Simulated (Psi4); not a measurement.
# AlH2ClO (SMILES [OH][AlH][Cl]): BHLYP/aug-cc-pVDZ

Aim: the vertical ionisation energy of AlH2ClO at BHLYP/aug-cc-pVDZ, from 2 runs. 

The calculation is run with Psi4 1.11.

**1. The system as given**

The species is AlH2ClO (5 atoms), meant as a singlet with charge 0. As SMILES, `[OH][AlH][Cl]`. The coordinates come from a PBE0-D4/def2-TZVP relaxation. This is one conformer, not always the lowest.

Bond lengths: O1–Al2 1.684 Å, Al2–Cl3 2.096 Å, O1–H4 0.956 Å, Al2–H5 1.563 Å. Angles: O1–Al2–Cl3 119.8°, O1–Al2–H5 119.3°, Cl3–Al2–H5 120.9°, Al2–O1–H4 124.3°.

**2. A single-point energy at BHLYP/aug-cc-pVDZ**

File job.inp:

```
memory 1.6 GB

molecule system {
  O     -1.110100     0.370900    -0.514400
  Al     0.431000     0.184900     0.137500
  Cl     1.114900    -1.725400     0.662800
  H     -1.719500    -0.349100    -0.669500
  H      1.333500     1.445000     0.342200
  units angstrom
  symmetry c1
  no_reorient
  no_com
}

set puream true
set e_convergence 1e-09
set d_convergence 1e-08
set scf_type pk
set dft_radial_points 99
set dft_spherical_points 590

energy_value, wavefunction = energy("bhhlyp/aug-cc-pVDZ", return_wfn=True)
```

Run with:

```bash
$ psi4 job.inp job.out -n 1
```

job.out:

```text
[...]
  Running in c1 symmetry.
[...]
  Nuclear repulsion =  129.301590769676494
[...]
  Multiplicity = 1
[...]
  Nalpha       = 20
  Nbeta        = 20
[...]
    Number of basis functions: 95
[...]
   @RKS iter   1:  -778.96591564348569   -5.24203e-01   7.37051e-03 DIIS/ADIIS
[...]
   @RKS iter  10:  -779.16008273862803   -3.00133e-11   9.05192e-09 DIIS
[...]
    Orbital Energies [Eh]
    ---------------------
    Doubly Occupied:
       1A   -102.797921     2A    -57.039775     3A    -19.698205
       4A     -9.877566     5A     -7.525791     6A     -7.522840
       7A     -7.522335     8A     -4.479454     9A     -2.945131
      10A     -2.942483    11A     -2.939707    12A     -1.128471
      13A     -0.926995    14A     -0.601457    15A     -0.489030
      16A     -0.437034    17A     -0.420157    18A     -0.405461
      19A     -0.394293    20A     -0.383170
[...]
  @RKS Final Energy:  -779.16008273862803
   => Energetics <=
    Nuclear Repulsion Energy =            129.3015907696764941
    One-Electron Energy =               -1335.2467924639311150
    Two-Electron Energy =                 455.7374088181218781
    DFT Exchange-Correlation Energy =     -28.9522898624953484
    Empirical Dispersion Energy =           0.0000000000000000
    VV10 Nonlocal Energy =                  0.0000000000000000
    Total Energy =                       -779.1600827386281480
[...]
 Multipole Moments:
 ------------------------------------------------------------------------------------
     Multipole            Electronic (a.u.)      Nuclear  (a.u.)        Total (a.u.)
 ------------------------------------------------------------------------------------
 L = 1.  Multiply by 2.5417464519 to convert [e a0] to [Debye]
 Dipole X            :        -29.1305833           28.8929676           -0.2376157
 Dipole Y            :         43.2109761          -43.2085879            0.0023882
 Dipole Z            :        -16.3722773           16.2754552           -0.0968221
 Magnitude           :                                                    0.2565958
[...]
```

It took 13 s on 1 thread of Intel Xeon 6975P-C (Granite Rapids), shared host; peak memory 0.82 GiB.

**3. The doublet cation, same level**

File job.json:

```json
{
  "schema_name": "qcschema_input",
  "schema_version": 1,
  "molecule": {
    "schema_name": "qcschema_molecule",
    "schema_version": 2,
    "symbols": ["O", "Al", "Cl", "H", "H"],
    "geometry": [-2.09778497, 0.70089942, -0.97207512, 0.81447196, 0.34941036, 0.25983734, 2.10685566, -3.26053346, 1.25251048, -3.24938407, -0.65970339, -1.26517164, 2.51994979, 2.73065425, 0.64666428],
    "molecular_charge": 1,
    "molecular_multiplicity": 2,
    "fix_symmetry": "c1"
  },
  "driver": "energy",
  "model": {
    "method": "bhhlyp",
    "basis": "aug-cc-pVDZ"
  },
  "keywords": {
    "reference": "uks",
    "puream": true,
    "e_convergence": 1e-09,
    "d_convergence": 1e-08,
    "scf_type": "pk",
    "dft_radial_points": 99,
    "dft_spherical_points": 590,
    "maxiter": 200,
    "scf_properties": ["WIBERG_LOWDIN_INDICES", "DIPOLE", "MULLIKEN_CHARGES"]
  }
}
```

Run with:

```bash
$ psi4 --qcschema job.json -n 1 --memory 1600MB
```

stdout:

```text
[...]
  Running in c1 symmetry.
[...]
  Nuclear repulsion =  129.301590710630848
[...]
  Multiplicity = 2
[...]
  Nalpha       = 20
  Nbeta        = 19
[...]
    Number of basis functions: 95
[...]
   @UKS iter   1:  -778.53742746326179   -9.57150e-02   7.17039e-03 ADIIS/DIIS
[...]
   @UKS iter  19:  -778.72919340204999   -5.11591e-12   4.27082e-09 DIIS
[...]
   @S^2 Observed:                7.659482563E-01
[...]
    Orbital Energies [Eh]
    ---------------------
    Alpha Occupied:
       1A   -103.138566     2A    -57.286240     3A    -19.911342
       4A    -10.214390     5A     -7.873609     6A     -7.858177
       7A     -7.855106     8A     -4.725092     9A     -3.189809
      10A     -3.189052    11A     -3.185561    12A     -1.337533
      13A     -1.254809    14A     -0.813960    15A     -0.766724
      16A     -0.738192    17A     -0.695955    18A     -0.669056
      19A     -0.643106    20A     -0.618472
    Alpha Virtual:
      21A     -0.211677    22A     -0.199843    23A     -0.145050
      24A     -0.120985    25A     -0.099199    26A     -0.085125
[...]
  @UKS Final Energy:  -778.72919340204999
   => Energetics <=
    Nuclear Repulsion Energy =            129.3015907106308475
    One-Electron Energy =               -1324.4982079453579900
    Two-Electron Energy =                 445.2403223291772747
    DFT Exchange-Correlation Energy =     -28.7728984964999306
    Empirical Dispersion Energy =           0.0000000000000000
    VV10 Nonlocal Energy =                  0.0000000000000000
    Total Energy =                       -778.7291934020498729
[...]
 Multipole Moments:
 ------------------------------------------------------------------------------------
     Multipole            Electronic (a.u.)      Nuclear  (a.u.)        Total (a.u.)
 ------------------------------------------------------------------------------------
 L = 1.  Multiply by 2.5417464519 to convert [e a0] to [Debye]
 Dipole X            :          2.2719257           -1.8025124            0.4694133
 Dipole Y            :         -2.5926603            2.4594517           -0.1332085
 Dipole Z            :          1.2607113           -1.0520314            0.2086799
 Magnitude           :                                                    0.5306983
[...]
  Mulliken Charges: (a.u.)
   Center  Symbol    Alpha    Beta     Spin     Total
       1     O     4.36500  4.22118  0.14382 -0.58617
       2    AL     5.94274  6.00787 -0.06513  1.04939
       3    CL     8.78530  8.03378  0.75152  0.18093
       4     H     0.43467  0.44787 -0.01321  0.11746
       5     H     0.47230  0.28930  0.18299  0.23840
   Total alpha = 20.00000, Total beta = 19.00000, Total charge =  1.00000
  Wiberg Bond Indices using Orthogonal Lowdin Orbitals:
  Total Bond Index:
[...]
```

The result, in JSON:

```text
{
 "driver": "energy",
 "model": {
  "method": "bhhlyp",
  "basis": "aug-cc-pVDZ"
 },
 "success": true,
 "return_result": -778.72919340205,
 "properties": {
  "calcinfo_nbasis": 95,
  "calcinfo_nmo": 95,
  "calcinfo_nalpha": 20,
  "calcinfo_nbeta": 19,
  "calcinfo_natom": 5,
  "nuclear_repulsion_energy": 129.30159071063085,
  "return_energy": -778.72919340205,
  "scf_one_electron_energy": -1324.498207945358,
  "scf_two_electron_energy": 445.2403223291773,
  "scf_xc_energy": -28.77289849649993,
  "scf_dipole_moment": [0.46941333122196394, -0.13320853041991487, 0.20867986978871267],
  "scf_total_energy": -778.72919340205,
  "scf_iterations": 19
 }
}
```

It took 25 s on 1 thread of Intel Xeon 6975P-C (Granite Rapids), shared host; peak memory 0.84 GiB.

**4. Outcome**

At BHLYP/aug-cc-pVDZ:

| quantity | value |
| --- | --- |
| singlet AlH2ClO: total energy | -779.16008 Eh |
| singlet AlH2ClO: dipole moment | 0.65 D |
| singlet AlH2ClO: HOMO energy | -10.43 eV |
| singlet AlH2ClO: LUMO energy | -0.25 eV |
| singlet AlH2ClO: HOMO–LUMO gap | 10.18 eV |
| doublet cation: total energy | -778.72919 Eh |
| doublet cation: HOMO energy (highest over α and β) | -16.73 eV |
| doublet cation: LUMO energy (lowest over α and β) | -13.05 eV |
| doublet cation: ⟨S²⟩ | 0.766 |
| vertical ionisation energy (to the doublet cation) | 11.725 eV |

In words: Removing an electron at fixed nuclei costs 11.73 eV (270 kcal/mol). The negative HOMO energy of the first species, 10.43 eV, lies 1.30 eV below that difference.
